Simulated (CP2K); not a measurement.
# BSiH3S (SMILES B1[SiH2]S1): GFN2-xTB

What is the energy difference between two shapes of BSiH3S at GFN2-xTB? 

The results are computed with CP2K 2026.2.

1 further run of the same task is left out (set aside as unsound or not needed).

## (1) The system as given

The species is BSiH3S (6 atoms), meant as a singlet with charge 0. As SMILES, `B1[SiH2]S1`. The shape is that of a GFN2-xTB optimisation.

Bond lengths: B1–Si2 1.906 Å, B1–S3 1.749 Å, Si2–S3 2.257 Å, B1–H4 1.160 Å, Si2–H5 1.460 Å, Si2–H6 1.461 Å. Angles: B1–Si2–S3 48.8°, Si2–B1–S3 76.1°, B1–S3–Si2 55.1°, B1–Si2–H5 124.7°, B1–Si2–H6 124.7°, S3–Si2–H5 106.9°, S3–Si2–H6 107.0°, Si2–B1–H4 152.4°, S3–B1–H4 131.5°, H5–Si2–H6 109.1°.

## (2) Energy and forces at GFN2-xTB

Input file run.inp:

```
&GLOBAL
  PROJECT_NAME run
  RUN_TYPE ENERGY_FORCE
  PRINT_LEVEL MEDIUM
&END
&FORCE_EVAL
  METHOD Quickstep
  &DFT
    CHARGE 0
    MULTIPLICITY 1
    # Quickstep
    &QS
      METHOD XTB
      EPS_DEFAULT 1.0E-10
      &XTB
        GFN_TYPE TBLITE
        &TBLITE
          METHOD GFN2
        &END
        CHECK_ATOMIC_CHARGES F
      &END
    &END
    &POISSON
      PERIODIC NONE
      POISSON_SOLVER ANALYTIC
    &END
    # SCF settings
    &SCF
      SCF_GUESS ATOMIC
      EPS_SCF 1.0E-06
      MAX_SCF 150
      ADDED_MOS 8
      &DIAGONALIZATION
        ALGORITHM STANDARD
      &END
      &MIXING
        METHOD DIRECT_P_MIXING
        ALPHA 0.4
      &END
    &END
    &PRINT
      &MOMENTS
        PERIODIC F
        REFERENCE COM
        MAX_MOMENT 1
      &END
      &MO ON
        ENERGIES T
        OCCUPATION_NUMBERS T
        NDIGITS 6
        &EACH
          QS_SCF 0
        &END
        ADD_LAST NUMERIC
      &END
      &HIRSHFELD OFF
      &END
    &END
  &END
  # structure
  &SUBSYS
    &CELL
      ABC [angstrom] 14.9 14.8 14.2
      PERIODIC NONE
    &END
    &COORD
      B     -0.763490    -0.811330    -0.306860
      Si     0.197380     0.786440     0.090290
      S      0.782820    -1.385420     0.273400
      H     -1.703590    -1.380270    -0.679020
      H      1.168520     1.415090    -0.799920
      H      0.318370     1.375500     1.422110
    &END
    &TOPOLOGY
      &CENTER_COORDINATES
      &END
    &END
  &END
  # extra output
  &PRINT
    &FORCES ON
    &END
  &END
&END
```

Started as:

```console
$ OMP_NUM_THREADS=1 cp2k.psmp -i run.inp -o run.out
```

The log of the run:

```text
CP2K| version string:                                       CP2K version 2026.2
[...]
 GLOBAL| Method name                                                        CP2K
[...]
 GLOBAL| Run type                                                   ENERGY_FORCE
[...]
                             - Atoms:                                          6
[...]
                             - Spherical basis functions:                     25
[...]
 Number of electrons:                                                         16
[...]
  *** SCF run converged in    19 steps ***
[...]
  Fermi energy:                                                -0.30025466631931
[...]
 TB_DIPOLE| Moment [Debye]         -1.72704735       2.71399059      -0.61126097
 TB_DIPOLE| Derivative [a.u.]       0.00000000       0.00000000       0.00000000
[...]
 ENERGY| Total FORCE_EVAL ( QS ) energy [hartree]             -7.735765831507801
 FORCES| Atomic forces [hartree/bohr]
 FORCES|   Atom     x               y               z               |f|
 FORCES|      1 -2.87307582E-04 -1.17676267E-04 -1.81120254E-04   3.59441090E-04
 FORCES|      2 -9.18270612E-05  1.39488501E-04  4.44086260E-04   4.74449004E-04
 FORCES|      3  5.48876790E-05  3.01530660E-06  5.32483070E-05   7.65318991E-05
 FORCES|      4  2.25876071E-04  1.22935167E-04  1.29810302E-04   2.88069035E-04
 FORCES|      5  1.04588797E-04  5.79455845E-05 -6.52564717E-05   1.36216425E-04
 FORCES|      6 -6.21790347E-06 -2.05708292E-04 -3.80768143E-04   4.32826689E-04
 FORCES| Sum    -5.46429425E-17 -2.03830008E-17 -3.85975973E-17
 FORCES| Total atomic force                                       6.99363454E-17
[...]
```

It took 0.44 s on 1 thread of Arm Neoverse N1, shared host; peak memory 0.14 GiB.

## (3) The distorted shape at the same level

Input file qs.inp:

```
&GLOBAL
  PROJECT qs
  RUN_TYPE ENERGY_FORCE
  PRINT_LEVEL MEDIUM
&END

&FORCE_EVAL
  METHOD QUICKSTEP
  &DFT
    &QS
      METHOD XTB
      EPS_DEFAULT 1.0E-10
      &XTB
        GFN_TYPE TBLITE
        &TBLITE
          METHOD GFN2
        &END
        CHECK_ATOMIC_CHARGES F
      &END
    &END
    &POISSON
      PERIODIC NONE
      POISSON_SOLVER ANALYTIC
    &END
    &SCF
      SCF_GUESS ATOMIC
      EPS_SCF 1.0E-06
      MAX_SCF 150
      ADDED_MOS 8
      &DIAGONALIZATION
        ALGORITHM STANDARD
      &END
      &MIXING
        METHOD DIRECT_P_MIXING
        ALPHA 0.4
      &END
    &END
    &PRINT
      &MOMENTS
        PERIODIC F
        REFERENCE COM
        MAX_MOMENT 1
      &END
      &MO ON
        ENERGIES T
        OCCUPATION_NUMBERS T
        NDIGITS 6
        &EACH
          QS_SCF 0
        &END
        ADD_LAST NUMERIC
      &END
      &HIRSHFELD OFF
      &END
    &END
  &END
  &SUBSYS
    &CELL
      ABC 14.9 14.9 14.2
      PERIODIC NONE
    &END
    &COORD
      B     -0.802516    -0.885910    -0.350561
      Si     0.196421     0.827788     0.043054
      S      0.791264    -1.375849     0.232514
      H     -1.759462    -1.433322    -0.600140
      H      1.157117     1.502895    -0.786821
      H      0.238936     1.334789     1.424394
    &END
    &TOPOLOGY
      &CENTER_COORDINATES
      &END
    &END
  &END
  &PRINT
    &FORCES ON
    &END
  &END
&END
```

Started as:

```console
$ OMP_NUM_THREADS=1 cp2k.psmp -i qs.inp -o qs.out
```

The log of the run:

```text
CP2K| version string:                                       CP2K version 2026.2
[...]
 GLOBAL| Method name                                                        CP2K
[...]
 GLOBAL| Run type                                                   ENERGY_FORCE
[...]
                             - Atoms:                                          6
[...]
                             - Spherical basis functions:                     25
[...]
 Number of electrons:                                                         16
[...]
  *** SCF run converged in    19 steps ***
[...]
  Fermi energy:                                                -0.29605516539958
[...]
 TB_DIPOLE| Moment [Debye]         -1.81563986       2.74837474      -0.81534886
 TB_DIPOLE| Derivative [a.u.]       0.00000000       0.00000000       0.00000000
[...]
 ENERGY| Total FORCE_EVAL ( QS ) energy [hartree]             -7.730406310534959
 FORCES| Atomic forces [hartree/bohr]
 FORCES|   Atom     x               y               z               |f|
 FORCES|      1  3.57851556E-02  3.32189235E-02  1.39985245E-02   5.07940246E-02
 FORCES|      2 -2.17185086E-02 -3.19003305E-02  3.86384412E-03   3.87847134E-02
 FORCES|      3 -8.83146920E-03  4.89977404E-03 -4.24783741E-03   1.09565851E-02
 FORCES|      4 -1.10254646E-02 -7.79384971E-03 -4.68515021E-03   1.42918017E-02
 FORCES|      5  5.03873223E-03  1.96812501E-03 -4.44810990E-03   7.00342918E-03
 FORCES|      6  7.51554518E-04 -3.92642360E-04 -4.48127114E-03   4.56078867E-03
 FORCES| Sum    -3.54534110E-17 -3.69170840E-17 -2.68882139E-17
 FORCES| Total atomic force                                       5.78168789E-17
[...]
```

Run time: 0.47 s. Hardware: 1 thread of Arm Neoverse N1, shared host; peak memory 0.14 GiB.

## (4) Outcome

At GFN2-xTB:

| quantity | value |
| --- | --- |
| first shape: total energy | -7.73577 Eh |
| first shape: dipole moment (from atomic charges alone) | 3.27 D |
| first shape: HOMO energy | -9.90 eV |
| first shape: LUMO energy | -7.27 eV |
| first shape: HOMO–LUMO gap | 2.62 eV |
| first shape: largest force on an atom | 0.024 eV/Å |
| distorted shape: total energy | -7.73041 Eh |
| distorted shape: dipole moment (from atomic charges alone) | 3.39 D |
| distorted shape: HOMO energy | -9.71 eV |
| distorted shape: LUMO energy | -7.16 eV |
| distorted shape: HOMO–LUMO gap | 2.55 eV |
| distorted shape: largest force on an atom | 2.612 eV/Å |
| energy change with the atoms displaced | 0.146 eV |

What this shows: With the atoms displaced the energy rises by 0.15 eV (3.4 kcal/mol). The dipole (first shape) comes from point charges on the atoms alone, without atomic dipoles, so it is partial. The dipole (distorted shape) comes from point charges on the atoms alone, without atomic dipoles, so it is partial.
